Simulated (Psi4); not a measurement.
# M06-L/6-31G(d) (spherical functions) run of C4H8O2 (2-methyl-1,3-dioxolane)

What is the vertical ionisation energy of C4H8O2 (2-methyl-1,3-dioxolane) at M06-L/6-31G* (spherical functions)? 

The results are computed with Psi4 1.11.

2 further runs of the same task are left out: 2 set aside as unsound or not needed.

## (1) The molecule

C4H8O2: 14 atoms, total charge 0, spin state singlet. SMILES: `CC1OCCO1`. Geometry: relaxed at PBE0-D4/def2-TZVP. This is one conformer, not always the lowest.

Bond lengths: C1–C2 1.499 Å, C2–O3 1.401 Å, O3–C4 1.409 Å, C4–C5 1.531 Å, C2–O6 1.412 Å, C5–O6 1.416 Å, C1–H7 1.091 Å, C1–H8 1.091 Å, C1–H9 1.091 Å, C2–H10 1.106 Å, C4–H11 1.098 Å, C4–H12 1.090 Å, C5–H13 1.094 Å, C5–H14 1.095 Å. Some angles: C1–C2–O3 110.9°, C1–C2–O6 110.8°, O3–C2–O6 105.9°, C2–O3–C4 104.3°, O3–C4–C5 103.2°, C4–C5–O6 104.0°, C2–O6–C5 107.6°, C1–C2–H10 111.3°, O3–C2–H10 109.1°, O6–C2–H10 108.7°.

## (2) Energy and gradient at M06-L/6-31G(d) (spherical functions)

File input.json:

```json
{
  "schema_name": "qcschema_input",
  "schema_version": 1,
  "molecule": {
    "schema_name": "qcschema_molecule",
    "schema_version": 2,
    "symbols": ["C", "C", "O", "C", "C", "O", "H", "H", "H", "H", "H", "H", "H", "H"],
    "geometry": [-0.00651956, -2.8820969, -2.5992427, -0.5382129, -1.25757494, -0.34045306, 1.68096808, -0.77869944, 1.02234183, 1.11828323, 1.39939889, 2.44832917, -0.56257147, 2.93720132, 0.66639302, -1.4655771, 1.12986725, -1.0895027, 0.70961106, -4.71830598, -1.99502166, 1.39461788, -1.96113887, -3.79799046, -1.73958738, -3.16595266, -3.67774719, -1.93787635, -2.15428778, 0.92583352, 0.10304677, 0.88936181, 4.18557329, 2.88130322, 2.33851718, 2.9490688, 0.49919005, 4.38476932, -0.35759287, -2.13669443, 3.83892193, 1.65997322],
    "molecular_charge": 0,
    "molecular_multiplicity": 1,
    "fix_symmetry": "c1"
  },
  "driver": "gradient",
  "model": {
    "method": "m06-l",
    "basis": "6-31G*"
  },
  "keywords": {
    "puream": true,
    "e_convergence": 1e-09,
    "d_convergence": 1e-08,
    "scf_type": "pk",
    "dft_radial_points": 99,
    "dft_spherical_points": 590,
    "scf_properties": ["MULLIKEN_CHARGES", "WIBERG_LOWDIN_INDICES", "QUADRUPOLE"]
  }
}
```

Command:

```sh
$ psi4 --qcschema input.json -n 1 --memory 1600MB
```

stdout, shortened:

```text
[...]
  Running in c1 symmetry.
[...]
  Nuclear repulsion =  264.301418666689472
[...]
  Multiplicity = 1
[...]
  Nalpha       = 24
  Nbeta        = 24
[...]
    Number of basis functions: 100
[...]
   @RKS iter   1:  -307.31160767339651   -1.92262e-01   7.75931e-03 ADIIS/DIIS
[...]
   @RKS iter  13:  -307.61514913696101   -4.54747e-12   4.54315e-09 DIIS
[...]
  @RKS Final Energy:  -307.61514913696101
   => Energetics <=
    Nuclear Repulsion Energy =            264.3014186666894716
    One-Electron Energy =                -941.9779871742233581
    Two-Electron Energy =                 412.0145669010410643
    DFT Exchange-Correlation Energy =     -41.9531475304682218
    Empirical Dispersion Energy =           0.0000000000000000
    VV10 Nonlocal Energy =                  0.0000000000000000
    Total Energy =                       -307.6151491369610085
[...]
 Multipole Moments:
 ------------------------------------------------------------------------------------
     Multipole            Electronic (a.u.)      Nuclear  (a.u.)        Total (a.u.)
 ------------------------------------------------------------------------------------
 L = 1.  Multiply by 2.5417464519 to convert [e a0] to [Debye]
 Dipole X            :          0.2371276           -0.2628895           -0.0257619
 Dipole Y            :          0.8180027           -0.6062275            0.2117752
 Dipole Z            :          0.4704006           -0.0950995            0.3753011
 Magnitude           :                                                    0.4316982
 L = 2.  Multiply by 1.3450342976 to convert [e a0^2] to [Debye ang]
 Quadrupole XX       :       -101.5491733           73.2369037          -28.3122696
 Quadrupole XY       :         17.5025225          -15.7638935            1.7386290
[...]
  Mulliken Charges: (a.u.)
   Center  Symbol    Alpha    Beta     Spin     Total
       1     C     3.28608  3.28608  0.00000 -0.57215
       2     C     2.77321  2.77321  0.00000  0.45359
       3     O     4.26519  4.26519  0.00000 -0.53038
       4     C     3.04887  3.04887  0.00000 -0.09773
       5     C     3.02306  3.02306  0.00000 -0.04612
       6     O     4.27641  4.27641  0.00000 -0.55282
       7     H     0.40623  0.40623  0.00000  0.18754
       8     H     0.40344  0.40344  0.00000  0.19312
       9     H     0.40469  0.40469  0.00000  0.19063
      10     H     0.44455  0.44455  0.00000  0.11091
      11     H     0.42286  0.42286  0.00000  0.15427
[...]
  -Total Gradient:
     Atom            X                  Y                   Z
    ------   -----------------  -----------------  -----------------
       1        0.000446138675    -0.001234653921    -0.001964103012
       2        0.000199364909    -0.000152719700    -0.000036809080
       3       -0.006748301018     0.002328058345    -0.000786801751
       4        0.002221890371    -0.001153917732     0.002740682248
       5       -0.001116315389     0.003896995454    -0.001456329768
       6        0.003283297309    -0.003053622838     0.004360173386
       7       -0.000951479494     0.002002183384    -0.000027185319
       8       -0.001482157871    -0.000603638295     0.001570139725
       9        0.001413019713     0.000451342839     0.001568903314
      10        0.002623507175     0.001646420839    -0.002443813624
      11        0.001396306058     0.000509150618    -0.003173126116
      12       -0.002694033986    -0.000070044648    -0.001093679442
[...]
```

Run time: 75 s. Hardware: 1 thread of Intel Xeon 6975P-C (Granite Rapids), shared host; peak memory 0.85 GiB.

## (3) The doublet cation, same level

File job.json:

```json
{
 "schema_name": "qcschema_input",
 "schema_version": 1,
 "molecule": {
  "schema_name": "qcschema_molecule",
  "schema_version": 2,
  "symbols": ["C", "C", "O", "C", "C", "O", "H", "H", "H", "H", "H", "H", "H", "H"],
  "geometry": [-0.00651956, -2.8820969, -2.5992427, -0.5382129, -1.25757494, -0.34045306, 1.68096808, -0.77869944, 1.02234183, 1.11828323, 1.39939889, 2.44832917, -0.56257147, 2.93720132, 0.66639302, -1.4655771, 1.12986725, -1.0895027, 0.70961106, -4.71830598, -1.99502166, 1.39461788, -1.96113887, -3.79799046, -1.73958738, -3.16595266, -3.67774719, -1.93787635, -2.15428778, 0.92583352, 0.10304677, 0.88936181, 4.18557329, 2.88130322, 2.33851718, 2.9490688, 0.49919005, 4.38476932, -0.35759287, -2.13669443, 3.83892193, 1.65997322],
  "molecular_charge": 1,
  "molecular_multiplicity": 2,
  "fix_symmetry": "c1",
  "fix_com": true,
  "fix_orientation": true
 },
 "driver": "gradient",
 "model": {
  "method": "m06-l",
  "basis": "6-31G*"
 },
 "keywords": {
  "reference": "uks",
  "puream": true,
  "e_convergence": 1e-09,
  "d_convergence": 1e-08,
  "scf_type": "pk",
  "dft_radial_points": 99,
  "dft_spherical_points": 590,
  "maxiter": 100
 }
}
```

Command:

```sh
$ psi4 --qcschema job.json -n 1 --memory 1600MB
```

stdout, shortened:

```text
[...]
  Running in c1 symmetry.
[...]
  Nuclear repulsion =  264.301418666689472
[...]
  Multiplicity = 2
[...]
  Nalpha       = 24
  Nbeta        = 23
[...]
    Number of basis functions: 100
[...]
   @UKS iter   1:  -307.06982455627372    4.95215e-02   6.41033e-03 ADIIS/DIIS
[...]
   @UKS iter  19:  -307.27542056604790   -2.27374e-13   5.38450e-09 DIIS
[...]
   @S^2 Observed:                7.531675326E-01
[...]
  @UKS Final Energy:  -307.27542056604790
   => Energetics <=
    Nuclear Repulsion Energy =            264.3014186666894716
    One-Electron Energy =                -930.3390938510700607
    Two-Electron Energy =                 400.3268803143344030
    DFT Exchange-Correlation Energy =     -41.5646256960017695
    Empirical Dispersion Energy =           0.0000000000000000
    VV10 Nonlocal Energy =                  0.0000000000000000
    Total Energy =                       -307.2754205660478988
[...]
  -Total Gradient:
     Atom            X                  Y                   Z
    ------   -----------------  -----------------  -----------------
       1        0.003844630776     0.008506900690     0.010815615319
       2       -0.039487593286    -0.016897286807     0.020266088379
       3        0.020204712155     0.020009505285    -0.006888179879
       4       -0.001819111838    -0.017891382158    -0.010129542912
       5       -0.015897205996    -0.002828552717    -0.008270876021
       6        0.020375184918     0.009636692606    -0.010957370078
       7       -0.000299075108     0.000060883304    -0.002586083081
       8       -0.000823689197    -0.001301933010    -0.000294827770
       9        0.001153271623     0.000285866902     0.000695937322
      10        0.007394464696     0.000184941919    -0.004589053098
      11       -0.002824091038     0.004209884611    -0.000628318381
      12       -0.001584756402     0.001279881340    -0.000684541158
[...]
```

Wall time 3.9 min (1 thread of Intel Xeon 6975P-C (Granite Rapids), shared host); peak memory 0.86 GiB.

## (4) Results

Level: M06-L/6-31G* (spherical functions).

| quantity | value |
| --- | --- |
| singlet C4H8O2: total energy | -307.61515 Eh |
| singlet C4H8O2: dipole moment | 1.10 D |
| singlet C4H8O2: HOMO energy | -5.90 eV |
| singlet C4H8O2: LUMO energy | 2.27 eV |
| singlet C4H8O2: HOMO–LUMO gap | 8.17 eV |
| singlet C4H8O2: largest force on an atom | 0.369 eV/Å |
| doublet cation: total energy | -307.27542 Eh |
| doublet cation: HOMO energy (highest over α and β) | -12.75 eV |
| doublet cation: LUMO energy (lowest over α and β) | -12.49 eV |
| doublet cation: ⟨S²⟩ | 0.753 |
| doublet cation: largest force on an atom | 2.442 eV/Å |
| vertical ionisation energy (to the doublet cation) | 9.244 eV |

**Reading.** Removing an electron at fixed nuclei costs 9.24 eV (213 kcal/mol). The largest force (singlet C4H8O2) is 0.37 eV/Å: the shape isn't a stationary point for this species at this level. The negative HOMO energy of the first species, 5.90 eV, lies 3.34 eV below that difference. Mulliken charges (singlet C4H8O2) run from -0.57 on C1 to +0.45 on C2; they depend strongly on the basis.
